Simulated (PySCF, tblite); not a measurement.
# C4H4O2: Lewis adducts

What do calculations give for the Lewis adducts of C4H4O2 (`CC#CC(=O)O`)?

Computed with tblite 0.8.0 and PySCF 2.14.0 and routines of our own; the level stands in each step. Atoms count from 0.

## Step 1: The system as given

10 atoms, charge 0, multiplicity 1; geometry from: start built from the parent or by distance geometry.

## Step 2: Geometry optimisation with GFN2-xTB

What the job is given:

```
{"job": {"kind": "relax", "xc": "GFN2-xTB", "basis": "xTB"}, "charge": 0, "multiplicity": 1}
C     -2.201200    -0.165900     0.330400
C     -0.800000     0.049500     0.065400
C      0.406900     0.190900    -0.121600
C      1.792100     0.388600    -0.383700
O      2.252000     1.441600    -0.844000
O      2.628300    -0.699700    -0.034200
H     -2.437300    -1.131400     0.784000
H     -2.730700    -0.101300    -0.651500
H     -2.541600     0.689000     0.970900
H      3.649100    -0.652000    -0.160800
```

Launch:

```
$ OMP_NUM_THREADS=1 python redox_run.py task.json out
```

The driver reads the jobs from task.json and runs them one after another.

What it wrote:

```text
step      E/eV     max force
  0    -507.75176    3.037
  1    -507.80481    6.131
  2    -508.00137    2.106
  3    -508.03092    2.365
  4    -508.09471    0.734
  5    -508.13990    0.750
  6    -508.15847    0.587
  7    -508.16640    0.186
  8    -508.17108    0.272
  9    -508.17697    0.361
 10    -508.17889    0.197
 11    -508.17935    0.036
 12    -508.17946    0.034
 13    -508.17954    0.036
 14    -508.17958    0.025
 15    -508.17960    0.014
 16    -508.17962    0.016
 17    -508.17963    0.017
 18    -508.17964    0.010
 19    -508.17964    0.006
```

Step by step:

```
step  energy from step 0 (eV)  largest force (eV/Å)
   0                   0.0000                3.0365
   1                  -0.0530                6.1305
   2                  -0.2496                2.1060
   3                  -0.2792                2.3647
   4                  -0.3430                0.7335
   5                  -0.3881                0.7496
   6                  -0.4067                0.5870
   7                  -0.4146                0.1865
   8                  -0.4193                0.2717
   9                  -0.4252                0.3611
  10                  -0.4271                0.1967
  11                  -0.4276                0.0364
  12                  -0.4277                0.0344
  13                  -0.4278                0.0361
  14                  -0.4278                0.0253
  15                  -0.4278                0.0145
  16                  -0.4279                0.0163
  17                  -0.4279                0.0169
  18                  -0.4279                0.0100
  19                  -0.4279                0.0062
```

Close pairs (by a distance rule), those that changed most:

```
 bond  before (Å)  after (Å)  change (Å)
C3–O5       1.416      1.343      -0.074
O5–H9       1.030      0.970      -0.060
C3–O4       1.238      1.204      -0.034
C0–H8       1.121      1.089      -0.032
C0–H7       1.117      1.090      -0.028
C1–C2       1.229      1.203      -0.026
C2–C3       1.424      1.434      +0.011
C0–H6       1.093      1.089      -0.003
```

The next job starts from the end point, and lists it.

## Step 3: Vibrational analysis with GFN2-xTB

What the job is given:

```
{"job": {"kind": "ir", "xc": "GFN2-xTB", "basis": "xTB"}, "charge": 0, "multiplicity": 1}
C     -2.173966    -0.138300     0.307245
C     -0.762817     0.020886     0.075627
C      0.418954     0.144599    -0.113920
C      1.814852     0.361372    -0.363277
O      2.282355     1.371195    -0.822309
O      2.556663    -0.703881    -0.020636
H     -2.374006    -1.098910     0.780004
H     -2.707087    -0.087572    -0.641574
H     -2.529418     0.662731     0.954550
H      3.492236    -0.522810    -0.200765
```

What it wrote:

```text
mode    cm-1     km/mol
  1      11.7      0.62
  2     105.3      3.52
  3     145.2      3.43
  4     277.4      0.47
  5     315.9      0.12
  6     451.4     19.18
  7     554.5      2.53
  8     598.7     96.04
  9     705.3    146.09
 10     729.2     63.29
 11    1006.6     12.74
 12    1018.9     34.51
 13    1082.7    264.71
 14    1143.2    113.27
 15    1280.9    175.76
 16    1379.3      4.71
 17    1435.2      9.67
 18    1436.1      8.81
 19    1761.8    522.32
 20    2363.6    304.61
 21    3010.9      9.08
 22    3013.6     10.11
 23    3017.5     11.12
 24    3454.8     38.29
ZPE 181.231  H(298)-E 201.961  G(298)-E 99.206 kJ/mol  S 344.64 J/(mol K)
```

The strongest bands and the atoms that carry them (share of the mass-weighted mode):

```
cm⁻¹  km/mol                               atoms
 599    96.0                    H9 77 %, C3 11 %
 705   146.1                    C3 65 %, H9 11 %
 729    63.3  C3 21 %, O4 19 %, C0 19 %, O5 17 %
1083   264.7  O5 31 %, C3 22 %, C0 12 %, C2 12 %
1143   113.3                    H9 58 %, O5 15 %
1281   175.8  C3 48 %, H9 13 %, C1 11 %, C2 11 %
1762   522.3                    C3 62 %, O4 35 %
2364   304.6                    C1 51 %, C2 48 %
```

## Step 4: Geometry optimisation at PBE0-D3(BJ)/ma-def2-SVP

The job, as its differences from that of step 3:

```diff
@@ -1,2 +1,2 @@
-{"job": {"kind": "ir", "xc": "GFN2-xTB", "basis": "xTB"}, "charge": 0, "multiplicity": 1}
+{"job": {"xc": "PBE0", "basis": "ma-def2-SVP", "d3": "d3bj", "grid": 1, "kind": "geom"}, "charge": 0, "multiplicity": 1}
 C     -2.173966    -0.138300     0.307245
```

What it wrote:

```text
step   0  E = -304.67697999  max force = 0.013758
step   1  E = -304.67790378  max force = 0.001399
step   2  E = -304.67786610  max force = 0.001222
step   3  E = -304.67790997  max force = 0.000274
optimisation converged
```

Run time: 15 s. Hardware: 1 thread of Arm Neoverse V2, shared host.

Relaxation path: (the energy doesn't fall at every step)

```
step  energy from step 0 (eV)  largest force component (eV/Å)
   0                   0.0000                          0.7075
   1                  -0.0251                          0.0719
   2                  -0.0241                          0.0628
   3                  -0.0253                          0.0141
```

Close pairs (by a distance rule), those that changed most:

```
 bond  before (Å)  after (Å)  change (Å)
C0–H7       1.090      1.101      +0.011
C0–H8       1.089      1.101      +0.011
C0–H6       1.089      1.100      +0.011
C0–C1       1.439      1.449      +0.010
C1–C2       1.203      1.213      +0.010
C2–C3       1.434      1.443      +0.009
C3–O5       1.343      1.340      -0.002
C3–O4       1.204      1.205      +0.002
```

The end geometry stands in the next job.

```
                         at the end point                 value
rotational constants (GHz, main isotopes)  11.402, 1.747, 1.529
                        dipole moment (D)                  2.65
```

## Step 5: Harmonic vibrations (C4H4O2): PBE0-D3(BJ)/ma-def2-SVP

What the job is given:

```
{"job": {"xc": "PBE0", "basis": "ma-def2-SVP", "d3": "d3bj", "grid": 2, "kind": "hessian"}, "charge": 0, "multiplicity": 1}
C     -2.180268    -0.151177     0.323747
C     -0.758663     0.001705     0.086716
C      0.430303     0.133825    -0.113794
C      1.831724     0.359922    -0.374968
O      2.286219     1.375216    -0.839547
O      2.588585    -0.694359    -0.040372
H     -2.404452    -1.115979     0.802435
H     -2.736495    -0.098386    -0.624676
H     -2.551939     0.654204     0.975548
H      3.506469    -0.457589    -0.243414
```

What it wrote:

```text
coarse grid: 9000 points
cycle   1  E = -304.4708118731  dE =  1.002e+00  |g| = 8.706e-01  |ddm| = 9.771e+00
cycle   2  E = -304.1320962195  dE =  3.387e-01  |g| = 1.584e+00  |ddm| = 6.670e+00
cycle   3  E = -304.6022471774  dE = -4.702e-01  |g| = 3.081e-01  |ddm| = 5.416e+00
cycle   4  E = -304.6208127047  dE = -1.857e-02  |g| = 7.718e-02  |ddm| = 7.450e-01
cycle   5  E = -304.6217985261  dE = -9.858e-04  |g| = 2.245e-02  |ddm| = 1.894e-01
cycle   6  E = -304.6219254343  dE = -1.269e-04  |g| = 4.336e-03  |ddm| = 5.995e-02
cycle   7  E = -304.6219283685  dE = -2.934e-06  |g| = 2.504e-03  |ddm| = 1.311e-02
final grid: 88736 points
cycle   8  E = -304.6779069681  dE = -3.958e-06  |g| = 1.151e-02  |ddm| = 1.305e-01
cycle   9  E = -304.6778386180  dE =  6.835e-05  |g| = 2.179e-02  |ddm| = 5.647e-02
cycle  10  E = -304.6779315838  dE = -9.297e-05  |g| = 2.807e-03  |ddm| = 4.339e-02
cycle  11  E = -304.6779332915  dE = -1.708e-06  |g| = 3.276e-04  |ddm| = 4.213e-03
cycle  12  E = -304.6779333123  dE = -2.080e-08  |g| = 1.218e-04  |ddm| = 5.343e-04
cycle  13  E = -304.6779333143  dE = -2.014e-09  |g| = 7.741e-05  |ddm| = 3.053e-04
cycle  14  E = -304.6779333157  dE = -1.398e-09  |g| = 8.709e-06  |ddm| = 1.124e-04
cycle  15  E = -304.6779333157  dE = -1.899e-11  |g| = 1.796e-06  |ddm| = 2.720e-05
converged SCF energy = -304.6779333157

mode    cm-1
  1     -20.2
  2     117.0
  3     150.1
  4     335.2
  5     399.7
  6     482.3
  7     607.1
  8     611.7
  9     744.0
 10     796.0
 11    1021.5
 12    1029.0
 13    1104.9
 14    1210.4
 15    1378.4
 16    1404.6
 17    1436.6
 18    1439.5
 19    1844.9
 20    2376.8
 21    3059.9
 22    3155.7
 23    3160.1
 24    3806.9
ZPE 189.564  H(298)-E 209.435  G(298)-E 108.838 kJ/mol  S 337.41 J/(mol K)
```

It took 2.6 min on 1 thread of Arm Neoverse V2, shared host; peak memory 1.8 GiB.

Zero-point energy 189.56 kJ/mol (xTB gave 181.23). The log holds an imaginary mode, so this geometry is no minimum and the value is not that of one.

## Step 6: Harmonic vibrations (HO−): PBE0-D3(BJ)/ma-def2-SVP

What the job is given:

```
{"job": {"xc": "PBE0", "basis": "ma-def2-SVP", "d3": "d3bj", "grid": 2, "kind": "hessian"}, "charge": -1, "multiplicity": 1}
O     -0.080164    -0.301277     0.352455
H      0.085667     0.303806    -0.380751
```

What it wrote:

```text
coarse grid: 1712 points
cycle   1  E = -75.4321863696  dE =  1.836e-02  |g| = 9.497e-01  |ddm| = 1.085e+00
cycle   2  E = -74.3598602102  dE =  1.072e+00  |g| = 2.290e+00  |ddm| = 2.788e+00
cycle   3  E = -75.6387766820  dE = -1.279e+00  |g| = 7.132e-02  |ddm| = 2.139e+00
cycle   4  E = -75.6403299250  dE = -1.553e-03  |g| = 1.482e-02  |ddm| = 8.976e-02
cycle   5  E = -75.6403685805  dE = -3.866e-05  |g| = 3.336e-03  |ddm| = 1.491e-02
cycle   6  E = -75.6403705754  dE = -1.995e-06  |g| = 6.823e-04  |ddm| = 1.775e-03
final grid: 16584 points
cycle   7  E = -75.6557259162  dE =  1.002e-06  |g| = 6.534e-03  |ddm| = 8.235e-03
cycle   8  E = -75.6556997314  dE =  2.618e-05  |g| = 1.316e-02  |ddm| = 1.335e-02
cycle   9  E = -75.6557344502  dE = -3.472e-05  |g| = 6.686e-05  |ddm| = 9.132e-03
cycle  10  E = -75.6557344514  dE = -1.224e-09  |g| = 1.914e-05  |ddm| = 9.229e-05
cycle  11  E = -75.6557344515  dE = -8.288e-11  |g| = 1.696e-06  |ddm| = 2.461e-05
converged SCF energy = -75.6557344515

mode    cm-1
  1    3835.8
ZPE 22.943  H(298)-E 31.619  G(298)-E -19.762 kJ/mol  S 172.33 J/(mol K)
```

It took 0.55 s on 1 thread of Arm Neoverse V2, shared host.

Zero-point energy 22.94 kJ/mol (xTB gave 20.32).

## Step 7: Single point (C₄H₄O₂): wB97X-D3(BJ)/ma-def2-TZVP

Geometry: PBE0-D3(BJ)/ma-def2-SVP.

What the job is given:

```
{"job": {"kind": "sp", "xc": "wB97X", "basis": "ma-def2-TZVP", "d3": "d3bj", "grid": 2}, "charge": 0, "multiplicity": 1}
C     -2.180268    -0.151177     0.323747
C     -0.758663     0.001705     0.086716
C      0.430303     0.133825    -0.113794
C      1.831724     0.359922    -0.374968
O      2.286219     1.375216    -0.839547
O      2.588585    -0.694359    -0.040372
H     -2.404452    -1.115979     0.802435
H     -2.736495    -0.098386    -0.624676
H     -2.551939     0.654204     0.975548
H      3.506469    -0.457589    -0.243414
```

What it wrote:

```text
coarse grid: 9000 points
cycle   1  E = -305.2680516336  dE =  1.200e+00  |g| = 9.595e-01  |ddm| = 3.833e+00
cycle   2  E = -305.2025668309  dE =  6.548e-02  |g| = 1.220e+00  |ddm| = 3.810e+00
cycle   3  E = -305.4453049226  dE = -2.427e-01  |g| = 1.444e-01  |ddm| = 1.699e+00
cycle   4  E = -305.4485016028  dE = -3.197e-03  |g| = 6.716e-02  |ddm| = 2.175e-01
cycle   5  E = -305.4493252198  dE = -8.236e-04  |g| = 1.153e-02  |ddm| = 1.019e-01
cycle   6  E = -305.4493660228  dE = -4.080e-05  |g| = 4.149e-03  |ddm| = 4.316e-02
cycle   7  E = -305.4493728561  dE = -6.833e-06  |g| = 2.018e-03  |ddm| = 1.185e-02
final grid: 88736 points
cycle   8  E = -305.4427105439  dE = -3.973e-05  |g| = 5.781e-03  |ddm| = 1.720e-01
cycle   9  E = -305.4427087469  dE =  1.797e-06  |g| = 6.615e-03  |ddm| = 1.468e-02
cycle  10  E = -305.4427164301  dE = -7.683e-06  |g| = 6.111e-04  |ddm| = 8.830e-03
cycle  11  E = -305.4427165007  dE = -7.055e-08  |g| = 3.676e-04  |ddm| = 1.196e-03
cycle  12  E = -305.4427165304  dE = -2.971e-08  |g| = 7.865e-05  |ddm| = 1.180e-03
cycle  13  E = -305.4427165342  dE = -3.837e-09  |g| = 4.178e-05  |ddm| = 3.961e-04
converged SCF energy = -305.4427165342
```

Run time: 7.7 s. Hardware: 1 thread of Arm Neoverse V2, shared host; peak memory 0.97 GiB.

## Step 8: Optimising the geometry with GFN2-xTB

This step treats C4H5O2−, `CC#C[C@@H]([O-])O`.

What the job is given:

```
{"job": {"kind": "relax", "xc": "GFN2-xTB", "basis": "xTB"}, "charge": -1, "multiplicity": 1}
C     -2.164000    -0.157300     0.318500
C     -0.769400     0.010400     0.063700
C      0.447800     0.126200    -0.110600
C      1.829200     0.374500    -0.395600
O      2.283000     1.371400    -0.828200
O      2.577600    -0.696100    -0.049200
H     -2.404000    -1.110200     0.791400
H     -2.725000    -0.089400    -0.619700
H     -2.542900     0.647400     0.974300
H      3.497100    -0.460300    -0.238100
H      1.507800    -0.143700    -1.312100
```

What it wrote:

```text
step      E/eV     max force
  0    -523.97062   10.100
  1    -525.01289   10.284
  2    -525.13816   10.110
  3    -526.09392    2.925
  4    -526.32067    1.751
  5    -526.41138    1.090
  6    -526.46601    0.409
  7    -526.47864    0.313
  8    -526.48568    0.306
  9    -526.49426    0.360
 10    -526.50825    0.514
 11    -526.52464    0.532
 12    -526.53865    0.353
 13    -526.54724    0.206
 14    -526.55181    0.197
 15    -526.55557    0.181
 16    -526.55923    0.182
 17    -526.56219    0.154
 18    -526.56506    0.176
 19    -526.56862    0.227
 20    -526.57399    0.348
 21    -526.58128    0.335
 22    -526.59241    0.378
 23    -526.60275    0.337
 24    -526.61332    0.363
 25    -526.62023    0.292
 26    -526.58954    1.644
 27    -526.62673    0.171
 28    -526.62853    0.140
 29    -526.63167    0.359
 30    -526.63341    0.203
 31    -526.63784    0.155
 32    -526.64299    0.121
 33    -526.64454    0.482
 34    -526.64716    0.094
 35    -526.64806    0.084
 36    -526.64934    0.264
 37    -526.65007    0.142
 38    -526.65093    0.068
 39    -526.65176    0.081
 40    -526.65238    0.072
 41    -526.65294    0.092
 42    -526.65380    0.081
 43    -526.65421    0.124
 44    -526.65458    0.065
 45    -526.65481    0.060
 46    -526.65515    0.045
 47    -526.65539    0.046
 48    -526.65569    0.038
 49    -526.65587    0.043
 50    -526.65610    0.055
 51    -526.65644    0.066
 52    -526.65692    0.073
 53    -526.65739    0.063
 54    -526.65771    0.038
 55    -526.65784    0.110
 56    -526.65798    0.043
 57    -526.65812    0.041
 58    -526.65838    0.050
 59    -526.65850    0.043
 60    -526.65858    0.027
 61    -526.65865    0.023
 62    -526.65874    0.036
 63    -526.65883    0.050
 64    -526.65892    0.046
 65    -526.65898    0.028
 66    -526.65902    0.016
 67    -526.65906    0.020
 68    -526.65910    0.024
 69    -526.65914    0.018
 70    -526.65917    0.017
 71    -526.65920    0.022
 72    -526.65926    0.034
 73    -526.65935    0.043
 74    -526.65943    0.033
 75    -526.65946    0.012
 76    -526.65947    0.008
```

Step by step: (not every step is listed)

```
step  energy from step 0 (eV)  largest force (eV/Å)
   0                   0.0000               10.1004
   1                  -1.0423               10.2844
   2                  -1.1675               10.1099
   3                  -2.1233                2.9251
   4                  -2.3500                1.7507
   5                  -2.4408                1.0903
   6                  -2.4954                0.4086
   7                  -2.5080                0.3129
   8                  -2.5151                0.3064
  14                  -2.5812                0.1973
  20                  -2.6034                0.3481
  26                  -2.6189                1.6441
  32                  -2.6724                0.1210
  38                  -2.6803                0.0685
  44                  -2.6840                0.0649
  50                  -2.6855                0.0550
  56                  -2.6874                0.0435
  62                  -2.6881                0.0364
  68                  -2.6885                0.0244
  71                  -2.6886                0.0217
  72                  -2.6886                0.0337
  73                  -2.6887                0.0430
  74                  -2.6888                0.0327
  75                  -2.6888                0.0118
  76                  -2.6889                0.0082
```

Close pairs (by a distance rule), those that changed most:

```
  bond  before (Å)  after (Å)  change (Å)
 C3–O5       1.351      1.509      +0.158
 C3–O4       1.178      1.278      +0.101
 C2–C3       1.432      1.506      +0.074
C3–H10       1.101      1.143      +0.042
 C1–C2       1.235      1.202      -0.033
 C0–C1       1.428      1.459      +0.031
 C0–H8       1.105      1.093      -0.012
 O5–H9       0.968      0.963      -0.005
```

The next job starts from the end point, and lists it.

## Step 9: Vibrational analysis with GFN2-xTB

What the job is given:

```
{"job": {"kind": "ir", "xc": "GFN2-xTB", "basis": "xTB"}, "charge": -1, "multiplicity": 1}
C     -2.128098    -0.121739     0.426606
C     -0.746189    -0.041204    -0.034033
C      0.382076    -0.015489    -0.447600
C      1.805268     0.249527    -0.862076
O      2.195980     1.446628    -0.641142
O      2.612435    -0.798150    -0.134981
H     -2.303876    -1.066391     0.948581
H     -2.817408    -0.061079    -0.419902
H     -2.349284     0.700158     1.112290
H      3.004939    -0.293890     0.585613
H      1.881178    -0.125387    -1.938811
```

What it wrote:

```text
mode    cm-1     km/mol
  1     -10.7      0.20
  2      84.3      4.91
  3     103.3      0.28
  4     234.9     71.74
  5     261.2      1.23
  6     273.9     27.69
  7     408.8     16.07
  8     498.0      4.92
  9     558.1      5.07
 10     735.1    370.26
 11     763.1    132.00
 12    1025.2      3.66
 13    1026.9      3.60
 14    1091.1      9.13
 15    1096.8      4.34
 16    1250.6    118.02
 17    1305.7     57.78
 18    1357.5    493.88
 19    1383.8      5.93
 20    1484.9      0.33
 21    1486.1      0.35
 22    2300.5    431.25
 23    2355.2     88.32
 24    2941.3     80.25
 25    2944.3     74.84
 26    2963.2     97.12
 27    3569.3      4.47
ZPE 200.458  H(298)-E 223.281  G(298)-E 116.205 kJ/mol  S 359.13 J/(mol K)
```

The strongest bands and the atoms that carry them (share of the mass-weighted mode):

```
cm⁻¹  km/mol                       atoms
 735   370.3            C3 64 %, O5 24 %
 763   132.0            C3 60 %, C0 13 %
1251   118.0                    H10 79 %
1358   493.9  C3 50 %, O4 20 %, H10 18 %
2300   431.2           H10 78 %, C1 10 %
2355    88.3  C1 42 %, C2 39 %, H10 17 %
2941    80.2            H6 59 %, H7 31 %
2963    97.1   H8 43 %, H7 29 %, H6 26 %
```

## Step 10: Geometry optimisation at PBE0-D3(BJ)/ma-def2-SVP

This step treats C₄H₅O₂−, `CC#C[C@@H]([O-])O`.

The job, as its differences from that of step 9:

```diff
@@ -1,2 +1,2 @@
-{"job": {"kind": "ir", "xc": "GFN2-xTB", "basis": "xTB"}, "charge": -1, "multiplicity": 1}
+{"job": {"xc": "PBE0", "basis": "ma-def2-SVP", "d3": "d3bj", "grid": 1, "kind": "geom"}, "charge": -1, "multiplicity": 1}
 C     -2.128098    -0.121739     0.426606
```

What it wrote:

```text
step   0  E = -305.27181052  max force = 0.034460
step   1  E = -305.27412043  max force = 0.003653
step   2  E = -305.27427049  max force = 0.002353
step   3  E = -305.27435864  max force = 0.001962
step   4  E = -305.27438908  max force = 0.000899
step   5  E = -305.27439607  max force = 0.000706
step   6  E = -305.27439847  max force = 0.000359
optimisation converged
```

Wall time 28 s (1 thread of Arm Neoverse V2, shared host).

Relaxation path:

```
step  energy from step 0 (eV)  largest force component (eV/Å)
   0                   0.0000                          1.7720
   1                  -0.0629                          0.1878
   2                  -0.0669                          0.1210
   3                  -0.0693                          0.1009
   4                  -0.0702                          0.0462
   5                  -0.0704                          0.0363
   6                  -0.0704                          0.0185
```

Close pairs (by a distance rule), those that changed most:

```
  bond  before (Å)  after (Å)  change (Å)
 C3–O5       1.509      1.483      -0.027
 C3–O4       1.278      1.299      +0.020
 C1–C2       1.202      1.219      +0.017
 C0–H8       1.093      1.104      +0.011
 C0–H6       1.093      1.104      +0.011
 C0–H7       1.093      1.104      +0.011
C3–H10       1.143      1.133      -0.010
 C2–C3       1.506      1.515      +0.010
```

The end geometry stands in the next job.

```
                         at the end point                value
  point group (found at 0.08 Å tolerance)                   C1
rotational constants (GHz, main isotopes)  9.485, 1.703, 1.513
```

(Part 1 of 3 ends here.)
